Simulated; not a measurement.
**C2H3F: interaction energy of a dimer with the counterpoise correction**

How strongly do two molecules of C2H3F bind, and how much of that is basis error? Wanted for C2H3F: the interaction energy of a dimer with the counterpoise correction. SMILES: C=CF.

Computed with the Python package of the program. Level of theory: B3LYP/def2-SVPD.

## (1) Starting point

Bond lengths: C1–C2 1.279 Å, C2–F3 1.327 Å, C1–H4 1.032 Å, C1–H5 1.142 Å, C2–H6 1.096 Å. Angles: C1–C2–F3 118.6°, C1–C2–H6 128.2°, F3–C2–H6 113.2°, C2–C1–H4 123.4°, C2–C1–H5 121.0°, H4–C1–H5 115.6°.

No structure file is read: the coordinates are typed or built in the script.

## (2) The script

The input, dimer_c2h3f.py:

```python
"""Interaction energy of two C2H3F molecules, with the counterpoise correction."""

import dft as az

BASIS_SET = "def2-SVPD"
FUNCTIONAL = "b3lyp"

FIRST = [
    ("C", (-0.5187, 0.0618, -0.4138)),
    ("C", (0.4779, 0.003, 0.3858)),
    ("F", (0.9098, -1.1898, 0.7755)),
    ("H", (-0.9994, -0.7733, -0.7843)),
    ("H", (-0.9325, 1.0669, -0.7648)),
    ("H", (1.0629, 0.8316, 0.8015)),
]
SECOND = [
    ("C", (0.129, -1.773, -4.5725)),
    ("C", (-0.0703, -1.0656, -3.5256)),
    ("F", (0.9442, -0.861, -2.6948)),
    ("H", (1.0445, -2.1846, -4.8137)),
    ("H", (-0.7183, -1.9861, -5.3082)),
    ("H", (-0.9948, -0.5685, -3.2096)),
]

def energy(atoms, ghosts=()):
    molecule = az.Crystal.molecule()
    for symbol, xyz in atoms:
        molecule = molecule.atom(symbol, xyz)
    calc = (
        molecule.calculation()
        .basis(gaussian=BASIS_SET)
        .functional(FUNCTIONAL)
    )
    deck = calc.input()
    if ghosts:
        deck = deck.set(az.key.basis.gaussian.ghost_atoms, [{"symbol": s, "position_ang": list(xyz)} for s, xyz in ghosts])
    return az.Session.from_dict(deck).plan().execute().report["free_energy_ev"]

# monomers in their own basis and in the basis of the dimer
both = energy(FIRST + SECOND)
alone = energy(FIRST) + energy(SECOND)
ghosted = energy(FIRST, SECOND) + energy(SECOND, FIRST)
print(f"dimer {both:.6f} eV")
print(f"interaction, uncorrected   {(both - alone):8.3f} eV")
print(f"interaction, counterpoise  {(both - ghosted):8.3f} eV")
print(f"basis-set superposition    {(alone - ghosted):8.3f} eV")
```

## (3) The run

On the command line:

```bash
$ python dimer_c2h3f.py
```

Output:

```text
dimer -9670.701487 eV
interaction, uncorrected      0.079 eV
interaction, counterpoise     0.119 eV
basis-set superposition       0.040 eV
```

Run time: 19 s. Hardware: 1 thread of Arm Neoverse V2, shared host; peak memory 0.35 GiB.

Lines on the test bed's own set-up are left out of the output.

## (4) The engine's runs

The 5 runs, in the order started:

```
run  system  ghost atoms  energy (eV)  SCF cycles  CPU time (s)
  1  C4H6F2      not set   -9670.7015          18           6.9
  2   C2H3F      not set   -4835.3900          14           1.2
  3   C2H3F      not set   -4835.3904          14           1.2
  4   C2H3F  a list of 6   -4835.4122          15           4.3
  5   C2H3F  a list of 6   -4835.4079          15           4.5
```

Totals carry meaning only in balanced differences at one level of theory.

## (5) Summary of results

```
                        quantity     value
 interaction energy, uncorrected  0.079 eV
interaction energy, counterpoise  0.119 eV
                   runs compared         5
```

The pair is unbound at this geometry and level. Uncorrected it is 0.079 eV, with the counterpoise correction 0.119 eV; the difference, 0.04 eV, is the superposition error. The pose is repulsive. Caveats:
- The dimer is a generated trial pose of unrelaxed monomers, not a minimum, so the figure is no binding energy, and the basis set is small.
- b3lyp holds the VWN-RPA fit, as in Gaussian; the form of ORCA and Turbomole is b3lyp5.
- This level lacks the dispersion part of the attraction (electrostatics and induction are there), which can decide the sign where the interaction is weak.
